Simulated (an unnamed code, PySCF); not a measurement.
Pulling on the F1–F2 bond in F2 (multiplicity 1 held). Energies count from the point at 1.396 Å.


Restricted levels (R-, RO-) in cc, def2 and unpolarised 6-31G sets keep to the state of the molecule at rest. Unrestricted levels (U-) break spin symmetry where that is lower. Active spaces are followed from rest. Levels need not reach the same state.

Correlated levels freeze the cores. Rows in 6-31G* carry no dispersion term and start afresh at each structure (6-31G* with six Cartesian d functions).

Codes used: the unnamed code with Gaussian orbitals; PySCF for 6-31G* rows. Values without a source in brackets are computed.

```
level                                 energy at R = 5.586 Å (kcal/mol)
------------------------------------  --------------------------------
R-HF/6-31G*                                                     224.54
R-HF/cc-pVTZ                                                    222.07
U-r2SCAN/cc-pVTZ                                                 39.82
U-B3LYP/cc-pVTZ                                                  38.06
R-wB97X-V/cc-pVTZ                                               171.34
U-MP2/cc-pVTZ                                                    16.90
U-SCS-MP2/cc-pVTZ                                                    ?
R-CCSD(T)/cc-pVTZ                                                 7.38
FIC-MRCISD+Q on CASSCF(14,8)/cc-pVTZ                                 ?
```

The R-CCSD(T) value is a failure of the method, not the bond's true energy: on a closed-shell reference the perturbative triples overshoot at this stretch, so the curve turns over and ends far too low.

Problem. Complete the blanks.

Solution. 
- U-SCS-MP2/cc-pVTZ, energy at R = 5.586 Å (kcal/mol): 13.19
- FIC-MRCISD+Q on CASSCF(14,8)/cc-pVTZ, energy at R = 5.586 Å (kcal/mol): 33.08

Doubts at one or more of the structures used: a restricted determinant that unrestricted orbitals would lower (R-HF/6-31G*, R-HF/cc-pVTZ, R-wB97X-V/cc-pVTZ, R-CCSD(T)/cc-pVTZ); a spin-contaminated determinant (U-r2SCAN/cc-pVTZ, U-B3LYP/cc-pVTZ, U-MP2/cc-pVTZ, U-SCS-MP2/cc-pVTZ); other coupled-cluster roots lie near (R-CCSD(T)/cc-pVTZ).
